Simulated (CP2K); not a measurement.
# C2H4S (thiirane): PM6

What is the vertical ionisation energy of C2H4S (thiirane) at PM6? 

The results are computed with CP2K 2026.2.

2 further runs of the same task are left out: 2 set aside as unsound or not needed.

### 1 The system as given

The species is C2H4S (7 atoms), meant as a singlet with charge 0. As SMILES, `C1CS1`. Geometry: relaxed at GFN2-xTB.

Bond lengths: C1–C2 1.480 Å, C1–S3 1.799 Å, C2–S3 1.799 Å, C1–H4 1.081 Å, C1–H5 1.082 Å, C2–H6 1.081 Å, C2–H7 1.082 Å. Some angles: C1–C2–S3 65.7°, C2–C1–S3 65.7°, C1–S3–C2 48.6°, C1–C2–H6 118.7°, C1–C2–H7 118.7°, S3–C2–H6 115.0°, S3–C2–H7 115.0°, C2–C1–H4 118.7°, C2–C1–H5 118.7°, S3–C1–H4 115.0°.

### 2 Energy and gradient at PM6

mol.inp reads:

```
&GLOBAL
  PROJECT mol
  RUN_TYPE ENERGY_FORCE
  PRINT_LEVEL MEDIUM
&END GLOBAL
&FORCE_EVAL
  METHOD QUICKSTEP
  &DFT
    ! Quickstep
    &QS
      METHOD PM6
      EPS_DEFAULT 1.0E-10
      &SE
        &COULOMB
          CUTOFF [angstrom] 50
          RC_RANGE [angstrom] 0
        &END COULOMB
        &EXCHANGE
          CUTOFF [angstrom] 50
          RC_RANGE [angstrom] 0
        &END EXCHANGE
      &END SE
    &END QS
    &POISSON
      PERIODIC NONE
      POISSON_SOLVER ANALYTIC
    &END POISSON
    ! self-consistent field
    &SCF
      SCF_GUESS ATOMIC
      EPS_SCF 1.0E-06
      MAX_SCF 80
      &DIAGONALIZATION
        ALGORITHM STANDARD
      &END DIAGONALIZATION
      &MIXING
        METHOD DIRECT_P_MIXING
        ALPHA 0.4
      &END MIXING
    &END SCF
    &PRINT
      &MOMENTS
        PERIODIC F
        REFERENCE COM
        MAX_MOMENT 1
      &END MOMENTS
      &MO ON
        ENERGIES T
        OCCUPATION_NUMBERS T
        NDIGITS 6
        &EACH
          QS_SCF 0
        &END EACH
        ADD_LAST NUMERIC
      &END MO
      &HIRSHFELD OFF
      &END HIRSHFELD
    &END PRINT
  &END DFT
  &SUBSYS
    ! vacuum box
    &CELL
      ABC 12.5 12 12.6
      PERIODIC NONE
    &END CELL
    &COORD
      C      5.538025     6.051540     5.974060
      C      6.655765     5.891810     6.930790
      S      5.157795     5.006080     7.388180
      H      5.588595     5.536190     5.024760
      H      5.008125     6.993920     5.946140
      H      6.911255     6.721870     7.575240
      H      7.491875     5.264350     6.653400
    &END COORD
  &END SUBSYS
  &PRINT
    &FORCES ON
    &END FORCES
  &END PRINT
&END FORCE_EVAL
```

On the command line:

```sh
OMP_NUM_THREADS=1 cp2k.psmp -i mol.inp > mol.out 2>&1
```

The program printed:

```text
CP2K| version string:                                       CP2K version 2026.2
[...]
 GLOBAL| Method name                                                        CP2K
[...]
 GLOBAL| Run type                                                   ENERGY_FORCE
[...]
                             - Atoms:                                          7
[...]
                             - Spherical basis functions:                     21
[...]
 Number of electrons:                                                         18
[...]
     1 P_Mix/Diag. 0.40E+00    0.0     0.70099314       -12.9375206509 -1.29E+01
[...]
    19 DIIS/Diag.  0.23E-06    0.0     0.00000096       -17.3713978025 -1.24E-11
  *** SCF run converged in    19 steps ***
  Core-core repulsion energy [eV]:                            875.57398523542508
  Core Hamiltonian energy [eV]:                              -736.33158745268122
  Two-electron integral energy [eV]:                        -1223.88434302450082
  Electronic energy [eV]:                                   -1348.27375896493163
  Total energy [eV]:                                         -472.69977372950649
  Atomic reference energy [eV]:                               473.87179568632962
  Heat of formation [kcal/mol]:                                27.02747053673681
[...]
 SE_DIPOLE| Moment [Debye]         -0.82881991      -0.85225914       0.82581690
 SE_DIPOLE| Derivative [a.u.]       0.00000000       0.00000000       0.00000000
 ENERGY| Total FORCE_EVAL ( QS ) energy [hartree]            -17.371397802528662
 FORCES| Atomic forces [hartree/bohr]
 FORCES|   Atom     x               y               z               |f|
 FORCES|      1 -7.74900905E-03  5.66771392E-03 -1.37215372E-02   1.67466625E-02
 FORCES|      2  1.54588441E-02  2.28981904E-03  6.06796480E-03   1.67642276E-02
 FORCES|      3 -2.20293399E-02 -2.26816629E-02  2.19945308E-02   3.85163477E-02
 FORCES|      4 -1.39263298E-04  1.89597600E-03 -9.20814524E-03   9.40234322E-03
 FORCES|      5 -2.08075081E-03  6.79033468E-03 -6.05455897E-03   9.33251592E-03
 FORCES|      6  7.31357413E-03  5.45269669E-03  1.99274119E-03   9.33762739E-03
 FORCES|      7  9.22594489E-03  5.85122613E-04 -1.07099540E-03   9.30631284E-03
 FORCES| Sum     5.06539255E-16 -2.77555756E-17  4.30211422E-16
 FORCES| Total atomic force                                       6.65157317E-16
[...]
```

Wall time 0.28 s (1 thread of Arm Neoverse V1, shared host).

### 3 The doublet cation at the same level

run.inp reads:

```
&FORCE_EVAL
 METHOD QS
 &DFT
  CHARGE 1
  MULTIPLICITY 2
  SPIN_POLARIZED T
  &QS
   METHOD PM6
   EPS_DEFAULT 1.0E-10
   &SE
    &COULOMB
     CUTOFF [angstrom] 50
     RC_RANGE [angstrom] 0
    &END COULOMB
    &EXCHANGE
     CUTOFF [angstrom] 50
     RC_RANGE [angstrom] 0
    &END EXCHANGE
   &END SE
  &END QS
  &POISSON
   PERIODIC NONE
   POISSON_SOLVER ANALYTIC
  &END POISSON
  &SCF
   SCF_GUESS ATOMIC
   EPS_SCF 1.0E-06
   MAX_SCF 80
   ADDED_MOS 4
   &DIAGONALIZATION
    ALGORITHM STANDARD
   &END DIAGONALIZATION
   &MIXING
    METHOD DIRECT_P_MIXING
    ALPHA 0.4
   &END MIXING
  &END SCF
  &PRINT
   &MOMENTS
    PERIODIC F
    REFERENCE COM
    MAX_MOMENT 1
   &END MOMENTS
   &MO ON
    ENERGIES T
    OCCUPATION_NUMBERS T
    NDIGITS 6
    &EACH
     QS_SCF 0
    &END EACH
    ADD_LAST NUMERIC
   &END MO
   &HIRSHFELD OFF
   &END HIRSHFELD
  &END PRINT
 &END DFT
 &SUBSYS
  &CELL
   ABC 12.5 12 12.6
   PERIODIC NONE
  &END CELL
  &COORD
   C      5.538025     6.051540     5.974060
   C      6.655765     5.891810     6.930790
   S      5.157795     5.006080     7.388180
   H      5.588595     5.536190     5.024760
   H      5.008125     6.993920     5.946140
   H      6.911255     6.721870     7.575240
   H      7.491875     5.264350     6.653400
  &END COORD
 &END SUBSYS
 &PRINT
  &FORCES ON
  &END FORCES
 &END PRINT
&END FORCE_EVAL
&GLOBAL
 PROJECT_NAME run
 RUN_TYPE ENERGY_FORCE
 PRINT_LEVEL MEDIUM
&END GLOBAL
```

On the command line:

```sh
OMP_NUM_THREADS=1 cp2k.psmp run.inp > run.out
```

The program printed:

```text
CP2K| version string:                                       CP2K version 2026.2
[...]
 GLOBAL| Method name                                                        CP2K
[...]
 GLOBAL| Run type                                                   ENERGY_FORCE
[...]
                             - Atoms:                                          7
[...]
                             - Spherical basis functions:                     21
[...]
 Number of electrons:                                                          9
[...]
     1 P_Mix/Diag. 0.40E+00    0.0     0.52272774       -12.5809940691 -1.26E+01
[...]
    31 DIIS/Diag.  0.21E-06    0.0     0.00000096       -17.0494918538 -7.32E-12
  *** SCF run converged in    31 steps ***
  Core-core repulsion energy [eV]:                            875.57398523542508
  Core Hamiltonian energy [eV]:                              -704.64652123157589
  Two-electron integral energy [eV]:                        -1269.73546279419907
  Electronic energy [eV]:                                   -1339.51425262867519
  Total energy [eV]:                                         -463.94026739325022
  Atomic reference energy [eV]:                               473.87179568632962
  Heat of formation [kcal/mol]:                               229.02650139214271
[...]
 SE_DIPOLE| Moment [Debye]          0.61379344       0.63114468      -0.61184424
 SE_DIPOLE| Derivative [a.u.]       0.00000000       0.00000000       0.00000000
 ENERGY| Total FORCE_EVAL ( QS ) energy [hartree]            -17.049491853812221
 FORCES| Atomic forces [hartree/bohr]
 FORCES|   Atom     x               y               z               |f|
 FORCES|      1 -8.15649617E-03 -4.76583484E-03  2.52363205E-03   9.77805350E-03
 FORCES|      2 -2.03945357E-03 -5.69404326E-03  7.67329153E-03   9.77040954E-03
 FORCES|      3 -1.30069773E-02 -1.34003475E-02  1.29980275E-02   2.27530106E-02
 FORCES|      4 -5.14302323E-04  1.21362175E-03 -1.70854811E-02   1.71362496E-02
 FORCES|      5 -5.27417597E-03  1.31857841E-02 -9.45969887E-03   1.70636379E-02
 FORCES|      6  1.21296064E-02  1.07020065E-02  5.44522137E-03   1.70678273E-02
 FORCES|      7  1.68617990E-02 -1.24118671E-03 -2.09499254E-03   1.70367192E-02
 FORCES| Sum     0.00000000E+00  1.38777878E-16  9.71445147E-17
 FORCES| Total atomic force                                       1.69399989E-16
[...]
```

Wall time 0.32 s (1 thread of Arm Neoverse V1, shared host).

### 4 Summary of results

At PM6:

```
                                                 quantity           value
                              singlet C2H4S: total energy    -17.37140 Eh
                             singlet C2H4S: dipole moment          1.45 D
                               singlet C2H4S: HOMO energy        -9.02 eV
 singlet C2H4S: heat of formation at this unrelaxed shape   27.0 kcal/mol
                  singlet C2H4S: largest force on an atom      1.981 eV/Å
                             doublet cation: total energy    -17.04949 Eh
       doublet cation: HOMO energy (highest over α and β)       -16.50 eV
        doublet cation: LUMO energy (lowest over α and β)        -8.46 eV
doublet cation: heat of formation at this unrelaxed shape  229.0 kcal/mol
                 doublet cation: largest force on an atom      1.170 eV/Å
       vertical ionisation energy (to the doublet cation)        8.760 eV
```

**Reading.** The vertical ionisation energy comes to 8.76 eV (202 kcal/mol). The largest force (singlet C2H4S) is 1.98 eV/Å: the shape isn't a stationary point for this species at this level.
